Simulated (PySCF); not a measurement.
# Two-dimensional NMR puzzle

Compound of formula C₅H₁₀O. Correlations simulated from computed shifts and the bond graph:

HSQC (one-bond C–H):
```tsv
δH	δC
6.63	158.5
4.17	70.1
4.14	86.5
4.00	86.5
1.28	22.9
```

COSY cross peaks (H two or three bonds apart, from the bond graph; peaks can be absent where the dihedral angle is near 90°):
```tsv
δH	δH
6.63	4.14
6.63	4.00
4.17	1.28
4.14	4.00
```

HMBC (two and three bonds, from the bond graph):
```tsv
δH	δC
6.63	86.5, 70.1
4.17	158.5, 22.9
4.14	158.5
4.00	158.5
1.28	70.1, 22.9
```

[PySCF 2.14: PBE0/pcSseg-1 with gauge-including orbitals; GFN2-xTB geometry; gas phase; no relativistic terms; one computed conformer; averaged over atoms made equivalent by symmetry, fast rotation or ring inversion]

δ = σ(ref) − σ, references computed at the same level: 1H (σref 31.72) and 13C (σref 186.93) against TMS.

Exchangeable hydrogens are left out of these lists.

Question: Work out the connectivity.

Answer: SMILES O(C=C)C(C)C.

Mapped SMILES: `[CH2:1]=[CH:2][O:3][CH:4]([CH3:5])[CH3:6]`; H(Xn) means a hydrogen on atom n. Ha(C1) is cis to O3; Hb(C1) is trans to O3.

1. δC 158.5 is C2, an alkene carbon bearing oxygen (δH 6.63).
2. δC 86.5 is C1, a β carbon of an enol-ether or enamine type C=C (δH 4.00, 4.14).
3. δC 70.1 is C4, an sp3 CH bonded to O (δH 4.17).
4. δC 22.9 is C5/C6, a methyl carbon (δH 1.28).
5. COSY links 6.63–4.14, 6.63–4.00, 4.17–1.28, 4.14–4.00.

This is the structure that produced the data.

Shifts are as computed. Against solution values, carbons near 30 ppm lie about +3 ppm off and those near 130 ppm about +5 ppm. Of 1211 compounds with measured shifts, 218 miss one by over three times the rms of a fit or turn the order of signals round; such compounds aren't used in these exercises.

The PBE0/pcSseg-1 NMR shielding run behind this (16 atoms in its input) needed 13 s (wall time) on one thread (processor not recorded).
